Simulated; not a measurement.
Input file:

```yaml
crystal:
  periodic: [false, false, false]
  atoms:
    - {symbol: Si, position_ang: [0.001602, 0.150516, 1.702443]}
    - {symbol: As, position_ang: [0.000768, -0.066970, -0.644255]}
    - {symbol: H, position_ang: [0.048732, -1.110793, 2.380854]}
    - {symbol: H, position_ang: [1.048580, 0.939292, -0.939144]}
    - {symbol: H, position_ang: [-1.199053, 0.955472, -0.990633]}
basis:
  gaussian: {orbitals: STO-3G}
magnetization: {spin_polarized: false, initial_magnetization: 2}
correlation: {active_space: {ras: {orbitals: [5, 2, 4], electrons: 13, max_holes: 2, max_particles: 2}, fixed_orbitals: true}}
scf: {lower_state_search: off}
output: {forces: true}
```

```sh
$ dft run in.yaml --threads 1 --pin off --events-out ev --progress --plain --max-ram 2393MiB
```

**Question.** One thing in this input was set wrong on purpose, beside settings that are merely unusual. What is the gravest fault, and what does the program do?

**Answer.** Electron count of the space is wrong. How the run ends: stopped by an error.
```
these checks for a lower state are left out or cut short: starts, cluster_reference, orbital_swaps, neighbouring_geometries, increment
310 factors; integrals over basis functions are off by at most 2.1e-5 eV
mean field evaluation 1: about -67933.5094 eV, gradient 6.1e0 eV
mean field evaluation 2: about -67933.5213 eV, gradient 6.1e0 eV
mean field evaluation 4: about -67934.2611 eV, gradient 1.1e0 eV
mean field evaluation 8: about -67934.2814 eV, gradient 3.8e-3 eV
mean field -67934.28137322 eV, -2496.5387929559 hartree, gradient 3.2e-6 eV, S^2 2.000000; 0 other end points of the search recorded, 0 dependent functions left out
reference -67934.28137322 eV, -2496.5387929559 hartree; 26, 24 occupied and 4, 6 virtual orbitals, 310 factors
Error: 13 electrons in 11 orbitals form no window around the highest filled level of the reference
```

The calculation behind this (5 atoms in its input) lasted 1.5 s of wall time on one thread of Intel Xeon at 2.5 GHz. The host was shared with other jobs. The program was a development build.
